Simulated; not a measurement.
in.yaml

```yaml
crystal:
  periodic: [false, false, false]
  atoms:
    - {symbol: B, position_ang: [0.000000, 0.535353, 1.574476]}
    - {symbol: Ge, position_ang: [0.000000, 0.049350, -0.507987]}
    - {symbol: N, position_ang: [0.000000, -0.770467, 1.248606]}
    - {symbol: H, position_ang: [0.000000, 1.408034, 2.370817]}
basis:
  gaussian: {orbitals: 6-31G}
total_charge: 1
magnetization: {spin_polarized: false, initial_magnetization: 4}
correlation: {method: sc_nevpt2, electrons: outside_noble_gas, active_space: {window: {electrons: 6, orbitals: 6}, states: [{multiplicity: 5, weights: [1, 1]}], root: 5}}
accuracy: high
```

```sh
$ dft run in.yaml --threads 1 --pin off --events-out ev --progress --plain --max-ram 2393MiB
```

(1) How does this run end?

Answers

(1) Refused. The input was made wrong on purpose (root beyond the states), so the run isn't a sound calculation of what was asked.
```
Error: the active space averages no state 5, counted from zero
```

Run time: the calculation behind this (4 atoms in its input) lasted 0.03 s of wall time on one thread of Arm Neoverse N1. The host was shared with other jobs. The program was a development build.
